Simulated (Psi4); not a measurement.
**H2O (SMILES O) at B3LYP/cc-pCVTZ (sweep point 4)**

Aim: the vertical ionisation energy of H2O at B3LYP/cc-pCVTZ (sweep point 4), from 2 runs. 

The calculation is run with Psi4 1.11.

**1. The structure to begin with**

The species is H2O (3 atoms), meant as a singlet with charge 0. As SMILES, `O`. The coordinates come from a PBE0-D4/def2-TZVP relaxation.

Bond lengths: O1–H2 0.960 Å, O1–H3 0.960 Å. Angles: H2–O1–H3 105.1°.

**2. The energy at B3LYP/cc-pCVTZ (sweep point 4)**

h2o.inp reads:

```
memory 1600 mb

molecule system {
  O     -0.302700     0.200200    -0.140600
  H      0.466500     0.548400     0.315300
  H     -0.163800    -0.748600    -0.174700
  symmetry c1
}

set globals {
  basis                cc-pCVTZ
  puream               true
  scf_type             pk
  dft_radial_points    99
  dft_spherical_points 590
}

E, wfn = energy('b3lyp', return_wfn=True)
```

Started as:

```sh
$ psi4 h2o.inp h2o.out -n 1
```

h2o.out, cut to the lines that bear on the results:

```text
[...]
  Running in c1 symmetry.
[...]
  Nuclear repulsion =    9.171300754468179
[...]
  Multiplicity = 1
[...]
  Nalpha       = 5
  Nbeta        = 5
[...]
    Number of basis functions: 71
[...]
   @RKS iter   1:   -76.28744460263773   -1.86985e-01   1.01572e-02 DIIS/ADIIS
[...]
   @RKS iter   7:   -76.46091010128767   -1.42732e-09   7.64788e-08 DIIS
[...]
    Orbital Energies [Eh]
    ---------------------
    Doubly Occupied:
       1A    -19.118371     2A     -1.008508     3A     -0.529280
       4A     -0.384724     5A     -0.309594
[...]
  @RKS Final Energy:   -76.46091010128767
   => Energetics <=
    Nuclear Repulsion Energy =              9.1713007544681791
    One-Electron Energy =                -123.1325712305976481
    Two-Electron Energy =                  45.0644265272127029
    DFT Exchange-Correlation Energy =      -7.5640661523708994
    Empirical Dispersion Energy =           0.0000000000000000
    VV10 Nonlocal Energy =                  0.0000000000000000
    Total Energy =                        -76.4609101012876664
[...]
 Multipole Moments:
 ------------------------------------------------------------------------------------
     Multipole            Electronic (a.u.)      Nuclear  (a.u.)        Total (a.u.)
 ------------------------------------------------------------------------------------
 L = 1.  Multiply by 2.5417464519 to convert [e a0] to [Debye]
 Dipole X            :         -0.1874993            0.8318109            0.6443117
 Dipole Y            :          0.1132392           -0.5024246           -0.3891854
 Dipole Z            :          0.0000000            0.0000000            0.0000000
 Magnitude           :                                                    0.7527302
[...]
```

It took 4.8 s on 1 thread of Intel Xeon Platinum 8375C at 2.90GHz (Ice Lake), shared host; peak memory 0.58 GiB.

**3. The doublet cation at the same level**

input.in reads:

```
memory 1.6 GB

molecule molecule1 {
  1 2
  O     -0.302700     0.200200    -0.140600
  H      0.466500     0.548400     0.315300
  H     -0.163800    -0.748600    -0.174700
  symmetry c1
}

set {
  basis                cc-pCVTZ
  reference            uks
  puream               true
  scf_type             pk
  dft_radial_points    99
  dft_spherical_points 590
  maxiter              150
}

E, wfn = energy("b3lyp", return_wfn=True)
```

Started as:

```sh
$ psi4 -n 1 input.in input.out
```

input.out, cut to the lines that bear on the results:

```text
[...]
  Running in c1 symmetry.
[...]
  Nuclear repulsion =    9.171300754468179
[...]
  Multiplicity = 2
[...]
  Nalpha       = 5
  Nbeta        = 4
[...]
    Number of basis functions: 71
[...]
   @UKS iter   1:   -75.98321847468827    1.17241e-01   2.86483e-03 ADIIS/DIIS
[...]
   @UKS iter   7:   -75.99659457731615   -3.73645e-08   2.51066e-07 DIIS
[...]
   @S^2 Observed:                7.525010694E-01
[...]
    Orbital Energies [Eh]
    ---------------------
    Alpha Occupied:
       1A    -19.692720     2A     -1.538386     3A     -1.011156
       4A     -0.884049     5A     -0.875238
    Alpha Virtual:
       6A     -0.288290     7A     -0.208594     8A      0.035847
       9A      0.063403    10A      0.136973    11A      0.158692
      12A      0.274178    13A      0.287727    14A      0.302745
      15A      0.408506    16A      0.460905    17A      0.672111
      18A      0.874702    19A      0.922827    20A      1.299954
      21A      1.324311    22A      1.412092    23A      1.437697
      24A      1.495399    25A      1.794842    26A      2.171019
[...]
  @UKS Final Energy:   -75.99659457731615
   => Energetics <=
    Nuclear Repulsion Energy =              9.1713007544681791
    One-Electron Energy =                -118.1483962017686338
    Two-Electron Energy =                  40.2437188008225490
    DFT Exchange-Correlation Energy =      -7.2632179308382270
    Empirical Dispersion Energy =           0.0000000000000000
    VV10 Nonlocal Energy =                  0.0000000000000000
    Total Energy =                        -75.9965945773161309
[...]
 Multipole Moments:
 ------------------------------------------------------------------------------------
     Multipole            Electronic (a.u.)      Nuclear  (a.u.)        Total (a.u.)
 ------------------------------------------------------------------------------------
 L = 1.  Multiply by 2.5417464519 to convert [e a0] to [Debye]
 Dipole X            :         -0.0317226            0.8318109            0.8000883
 Dipole Y            :          0.0191678           -0.5024246           -0.4832568
 Dipole Z            :          0.0000000            0.0000000            0.0000000
 Magnitude           :                                                    0.9347077
[...]
```

Wall time 6.9 s (1 thread of Intel Xeon Platinum 8375C at 2.90GHz (Ice Lake), shared host); peak memory 0.58 GiB.

**4. Outcome**

At B3LYP/cc-pCVTZ (sweep point 4):

| quantity | value |
| --- | --- |
| singlet H2O: total energy | -76.46091 Eh |
| singlet H2O: dipole moment | 1.91 D |
| singlet H2O: HOMO energy | -8.42 eV |
| singlet H2O: LUMO energy | 0.65 eV |
| singlet H2O: HOMO–LUMO gap | 9.08 eV |
| doublet cation: total energy | -75.99659 Eh |
| doublet cation: HOMO energy (highest over α and β) | -23.01 eV |
| doublet cation: LUMO energy (lowest over α and β) | -16.83 eV |
| doublet cation: ⟨S²⟩ | 0.753 |
| vertical ionisation energy (to the doublet cation) | 12.635 eV |

Removing an electron at fixed nuclei costs 12.63 eV (1219 kJ/mol). −ε(HOMO) before ionisation, 8.42 eV, is 4.21 eV below this ionisation energy.
